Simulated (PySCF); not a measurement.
`InChI=1S/C5H8/c1-3-5-4-2/h1H,4-5H2,2H3`

Molfile (atoms numbered from 1):
```
C5H8
     RDKit          3D

 13 12  0  0  0  0  0  0  0  0999 V2000
    2.9690    0.1175   -0.4322 C   0  0  0  0  0  0  0  0  0  0  0  0
    1.7979   -0.1367   -0.5063 C   0  0  0  0  0  0  0  0  0  0  0  0
    0.3749   -0.4179   -0.5715 C   0  0  0  0  0  0  0  0  0  0  0  0
   -0.4427    0.3741    0.4492 C   0  0  0  0  0  0  0  0  0  0  0  0
   -1.9219    0.0458    0.3698 C   0  0  0  0  0  0  0  0  0  0  0  0
    4.0088    0.3350   -0.3740 H   0  0  0  0  0  0  0  0  0  0  0  0
    0.0117   -0.1978   -1.5818 H   0  0  0  0  0  0  0  0  0  0  0  0
    0.2141   -1.4912   -0.4171 H   0  0  0  0  0  0  0  0  0  0  0  0
   -0.0591    0.1606    1.4507 H   0  0  0  0  0  0  0  0  0  0  0  0
   -0.2807    1.4422    0.2787 H   0  0  0  0  0  0  0  0  0  0  0  0
   -2.1082   -1.0052    0.6073 H   0  0  0  0  0  0  0  0  0  0  0  0
   -2.4998    0.6516    1.0704 H   0  0  0  0  0  0  0  0  0  0  0  0
   -2.3154    0.2323   -0.6334 H   0  0  0  0  0  0  0  0  0  0  0  0
  1  2  3  0
  2  3  1  0
  3  4  1  0
  4  5  1  0
  1  6  1  0
  3  7  1  0
  3  8  1  0
  4  9  1  0
  4 10  1  0
  5 11  1  0
  5 12  1  0
  5 13  1  0
M  END
```

Computed, not measured: PySCF 2.14.0, quadratic response CAM-B3LYP/def2-TZVPD first hyperpolarisability, Taylor convention, gas phase. Geometry: PBE0-D3(BJ)/def2-TZVP.

(1) Give the tensor of the second harmonic β(−2ω;ω,ω) at 1907 nm in the axes of these coordinates.

## Answers

(1) In au, Taylor convention; rows are the first index (the induced dipole):
```
      xx    yy    zz    xy     xz    yz
x  -61.5  -6.0  -8.0  +2.3  +10.4  +2.2
y   +2.2  -4.1  -4.2  -6.0   +2.2  -3.5
z  +10.3  -3.5  -0.6  +2.2   -8.0  -4.2
```
Norm of βᵢ = ⅓ Σⱼ (βᵢⱼⱼ + βⱼᵢⱼ + βⱼⱼᵢ): 76.0 au, hyper-Rayleigh value 29.6 au.

Time and hardware: the PySCF run behind this (13 atoms in its input) needed 30 s (wall time) on one thread of Arm Neoverse V2, with a peak memory of 0.88 GiB. The host was shared, so the time is rough.
